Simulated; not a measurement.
System: tetragonal perovskite KNbO₃ (high-temperature phase). Method: r²SCAN0 (plane waves, PAW).

Run with plane-wave cutoff 520 eV, 6×6×6 k mesh, Fermi–Dirac smearing 0.01 eV, no spin polarisation, scalar-relativistic PAW data made under PBE.

Cell (relaxed at this level):

```yaml
crystal:
  lattice:
    - [3.94591, 0.00000, 0.00000]
    - [0.00000, 3.94591, 0.00000]
    - [0.00000, 0.00000, 4.08539]
  atoms:
    - { symbol: K, position: [0.50000, 0.50000, 0.50145] }
    - { symbol: Nb, position: [0.00000, 0.00000, 0.01960] }
    - { symbol: O, position: [0.50000, 0.00000, 0.97396] }
    - { symbol: O, position: [0.00000, 0.50000, 0.97396] }
    - { symbol: O, position: [0.00000, 0.00000, 0.46583] }
```

Q: Estimate the band gap and smallest direct gap on the k points sampled that the calculation returns.

A: 
band gap: 4.04 eV (on the SCF k mesh)
smallest direct gap on the k points sampled: 4.98 eV

Note: the relaxation could not lower the start's symmetry, so the cell can be a saddle point above a distorted one.

Spin–orbit coupling is not included.

It cost very roughly 16 core-minutes of CPU time.
